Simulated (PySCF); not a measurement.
Simulated outer-valence photoelectron spectrum of `C=CC(=O)C=O`. Level of theory: EOM-IP-CCSD/aug-cc-pVDZ in PySCF, restricted Hartree–Fock reference, 6 core orbitals frozen, non-relativistic, gas phase, PBE0-D3(BJ)/def2-SVP geometry.

Each root has a Gaussian of 0.3 eV full width with its one-hole share as area; cross sections and vibrations are left out, and the highest printed point is 100.

```json
{"ionisation energy (eV)": "9.4", "intensity": "0"}
{"ionisation energy (eV)": "9.6", "intensity": "16"}
{"ionisation energy (eV)": "9.8", "intensity": "50"}
{"ionisation energy (eV)": "10.0", "intensity": "14"}
{"ionisation energy (eV)": "10.2", "intensity": "0"}
{"ionisation energy (eV)": "10.4", "intensity": "0"}
{"ionisation energy (eV)": "10.6", "intensity": "1"}
{"ionisation energy (eV)": "10.8", "intensity": "23"}
{"ionisation energy (eV)": "11.0", "intensity": "49"}
{"ionisation energy (eV)": "11.2", "intensity": "9"}
{"ionisation energy (eV)": "11.4", "intensity": "0"}
{"ionisation energy (eV)": "11.6", "intensity": "12"}
{"ionisation energy (eV)": "11.8", "intensity": "49"}
{"ionisation energy (eV)": "12.0", "intensity": "17"}
{"ionisation energy (eV)": "12.2", "intensity": "1"}
{"ionisation energy (eV)": "12.4", "intensity": "0"}
{"ionisation energy (eV)": "12.6", "intensity": "0"}
{"ionisation energy (eV)": "12.8", "intensity": "0"}
{"ionisation energy (eV)": "13.0", "intensity": "0"}
{"ionisation energy (eV)": "13.2", "intensity": "0"}
{"ionisation energy (eV)": "13.4", "intensity": "1"}
{"ionisation energy (eV)": "13.6", "intensity": "28"}
{"ionisation energy (eV)": "13.8", "intensity": "100"}
{"ionisation energy (eV)": "14.0", "intensity": "30"}
{"ionisation energy (eV)": "14.2", "intensity": "1"}
{"ionisation energy (eV)": "14.4", "intensity": "0"}
{"ionisation energy (eV)": "14.6", "intensity": "0"}
{"ionisation energy (eV)": "14.8", "intensity": "4"}
{"ionisation energy (eV)": "15.0", "intensity": "40"}
{"ionisation energy (eV)": "15.2", "intensity": "38"}
{"ionisation energy (eV)": "15.4", "intensity": "44"}
{"ionisation energy (eV)": "15.6", "intensity": "74"}
{"ionisation energy (eV)": "15.8", "intensity": "36"}
{"ionisation energy (eV)": "16.0", "intensity": "2"}
```

**Question.** Where are the maxima, and how many lines lie under the curve?

**Answer.** 6 maxima, at 9.8, 11.0, 11.8, 13.8, 15.1 and 15.6 eV, from 8 lines. At this width some lines have no maximum of their own.

**Question.** List the lines with their holes.

**Answer.** 
```tsv
E (eV)	leading hole (HF orbital)	area	Koopmans (eV)
9.79	HOMO-1	0.95	11.54
10.96	HOMO	0.96	10.94
11.81	HOMO-2	0.93	14.04
13.80	HOMO-4	0.95	15.11
13.80	HOMO-3	0.92	14.52
15.09	HOMO-6	0.94	16.81
15.49	HOMO-5	0.92	16.26
15.69	HOMO-7	0.94	17.79
```

The widest gap, 1.99 eV, lies between 11.81 and 13.80 eV. Only orbitals with −ε under 21 eV, eight at most, were ionised, so the high end of the curve may lack lines.

The values belong to the conformer `[CH2:1]=[CH:2][C:3](=[O:4])[CH:5]=[O:6]`: C1–C2–C3–O4 1°, C2–C3–C5–O6 0°.

Time and hardware: the PySCF run behind this (10 atoms in its input) took 11 min (wall time) on one thread of Arm Neoverse V1, with a peak memory of 3.1 GiB. The host was shared with other jobs.
